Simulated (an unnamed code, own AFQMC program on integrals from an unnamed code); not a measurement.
## Atomization energy of C₂H₈AlCl₂N, singlet

| atom | x (Å) | y (Å) | z (Å) |
| --- | --- | --- | --- |
| C | -1.3384 | 0.0664 | -1.2544 |
| N | -0.1232 | 0.8129 | -0.8990 |
| Al | 0.5992 | 0.5247 | 0.9811 |
| C | 1.0013 | -1.3743 | 1.1636 |
| Cl | 2.2501 | 1.8877 | 0.8254 |
| Cl | -1.0825 | 1.3082 | 2.0652 |
| H | -2.1168 | 0.3003 | -0.5161 |
| H | -1.6997 | 0.3162 | -2.2628 |
| H | -1.1278 | -1.0101 | -1.2036 |
| H | -0.2911 | 1.8205 | -0.9623 |
| H | 0.6328 | 0.6241 | -1.5617 |
| H | 0.0995 | -2.0076 | 1.1225 |
| H | 1.4790 | -1.5672 | 2.1388 |
| H | 1.7048 | -1.7312 | 0.3922 |

Atoms in their ground-state spins without spin–orbit coupling (mostly on UHF) minus the molecule (RHF), without zero-point energy. The geometry is a stationary point, not shown to be a minimum.

Basis def2-SVP. Only valence electrons are correlated. The unnamed code and our own AFQMC program on the same integrals; the CISD trial comes from CCSD amplitudes, and released means the phaseless constraint is let go. ± is one standard error of the sampling. The errors of all members are added in quadrature.

No full CI on the walks' own integrals is used here. The released AFQMC energy serves as the reference, which it does only where one determinant dominates, the energy is flat over the last release times and near the phaseless one (40 meV or 2 meV an electron, half that with transition metals). On small molecules, where full CI could be run and the noise was under 10 meV, such values lay within 10 meV of it in 19 cases of 20, a flattering rate, since the rule was set on those same cases; what remains of the bias isn't in the error bar. Each member takes its own surest rung, up to full CI.

The best estimate is CCSD(T) at the basis-set limit (CBS: def2-TZVPP and def2-QZVPP, with their diffuse functions for anions and beside diffuse sets, MP2 extrapolated, CCSD(T) minus MP2 from TZVPP) plus the step from CCSD(T) to AFQMC with the constraint released in def2-SVP. Rows without CBS are in def2-SVP, the functionals in def2-TZVP; B2PLYP and the wave-function rows carry a basis error of their own. Core correlation and relativity beyond core potentials are missing, and ± holds the sampling alone.

Cautions: C₂H₈AlCl₂N (singlet): the released value is read at 0.63 1/Eh with a noise of 18 meV, more than in the cases checked, later times being too noisy (meV from the phaseless value at times in 1/Eh: 2 ± 18 at 0.21, -12 ± 23 at 0.42, 5 ± 18 at 0.63, -11 ± 23 at 0.90); other spins of the molecule weren't checked.

```json
{"level": "PBE", "atomization energy (kcal/mol)": "1208.1"}
{"level": "r2SCAN", "atomization energy (kcal/mol)": "1204.1"}
{"level": "B2PLYP", "atomization energy (kcal/mol)": "1183.8"}
```

Question: From these cheaper values, estimate the atomization energy at the level of the best estimate.

Answer: 1209.0 ± 0.4 kcal/mol (best estimate, highest rung released AFQMC).

```json
{"level": "HF", "atomization energy (kcal/mol)": "914.2", "error against the best estimate (kcal/mol)": "-294.9 ± 0.4"}
{"level": "MP2", "atomization energy (kcal/mol)": "1153.5", "error against the best estimate (kcal/mol)": "-55.5 ± 0.4"}
{"level": "CCSD", "atomization energy (kcal/mol)": "1135.3", "error against the best estimate (kcal/mol)": "-73.7 ± 0.4"}
{"level": "CCSD(T)", "atomization energy (kcal/mol)": "1144.9", "error against the best estimate (kcal/mol)": "-64.2 ± 0.4"}
{"level": "ph-AFQMC/CISD", "atomization energy (kcal/mol)": "1145.6 ± 0.3", "error against the best estimate (kcal/mol)": "-63.4 ± 0.5"}
{"level": "released AFQMC", "atomization energy (kcal/mol)": "1145.2 ± 0.4", "error against the best estimate (kcal/mol)": "-63.8"}
{"level": "HF/CBS", "atomization energy (kcal/mol)": "905.0", "error against the best estimate (kcal/mol)": "-304.0 ± 0.4"}
{"level": "MP2/CBS", "atomization energy (kcal/mol)": "1223.4", "error against the best estimate (kcal/mol)": "14.4 ± 0.4"}
{"level": "CCSD(T)/CBS", "atomization energy (kcal/mol)": "1208.6", "error against the best estimate (kcal/mol)": "-0.4 ± 0.4"}
{"level": "PBE0", "atomization energy (kcal/mol)": "1196.8", "error against the best estimate (kcal/mol)": "-12.2 ± 0.4"}
{"level": "B3LYP", "atomization energy (kcal/mol)": "1187.3", "error against the best estimate (kcal/mol)": "-21.7 ± 0.4"}
{"level": "wB97M-V", "atomization energy (kcal/mol)": "1208.6", "error against the best estimate (kcal/mol)": "-0.5 ± 0.4"}
```

Correlation beyond CCSD(T) changes it by less than twice the noise. Going to the basis-set limit adds 63.8 kcal/mol at CCSD(T). The perturbative (T) step is worth +9.6 kcal/mol. The functionals spread over 24.7 kcal/mol; wB97M-V and PBE come nearest and B2PLYP is 25.2 kcal/mol too low.

Best estimates are given only where the step beyond CCSD(T) is under 0.3 eV and no member's determinant is very poor (T1 over 0.05, or 0.07 for open shells, ⟨S²⟩ too high by 0.3, two states mixed), so the hardest cases are missing from such tables.

The functionals ran in a triple-zeta set and keep a basis error of their own, a few kJ/mol for each bond in atomization energies and more for double hybrids, so close places among them and the extrapolated levels can swap.

Each member of a difference takes its own highest rung, so a best estimate needn't equal the limit plus the step of one row. Released energies are given only where the last usable release times agree within the noise; a slower fall can still hide under it.

Run times (inputs of 14 atoms), wall time, on AMD EPYC 7R13 (Zen 3): CCSD(T)/def2-SVP in the unnamed code, 6.5 s on one NVIDIA H100 GPU, with one thread; PBE/def2-SVP in the unnamed code, 8 s on one thread; B3LYP/def2-SVP in the unnamed code, 12 s on one thread; B2PLYP/def2-SVP in the unnamed code, 12 s on one thread; wB97M-V/def2-SVP in the unnamed code, 38 s on one thread. The times give a sense of scale, and aren't a controlled comparison. The hosts and some GPUs were shared, and the unnamed code was a development build.
